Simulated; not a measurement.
in.yaml

```yaml
crystal:
  periodic: [false, false, false]
  atoms:
    - {symbol: C, position_ang: [0.000000, 0.000000, 0.000000]}
    - {symbol: H, position_ang: [0.000000, 0.000000, 3.880000]}
basis:
  gaussian: {orbitals: cc-pVDZ}
magnetization: {spin_polarized: false, initial_magnetization: 1}
hamiltonian: {xc: {name: B3LYP}}
correlation: {method: mp2, frozen_orbitals: {C: 20}}
accuracy: high
```

```sh
$ dft run in.yaml --threads 1 --pin off --events-out ev --progress --plain --max-ram 2393MiB
```

**Question.** One thing in this input was set wrong on purpose, beside settings that are merely unusual. What is the gravest fault, and what does the program do?

**Answer.** Wrong frozen-orbital counts. How the run ends: refused.
```
Error: "frozen_orbitals" has no count for H
```

The MP2/cc-pVDZ run behind this (2 atoms in its input) lasted 0.06 s of wall time on one thread of Arm Neoverse V1. The host was shared, so the time is rough. The program was a development build.
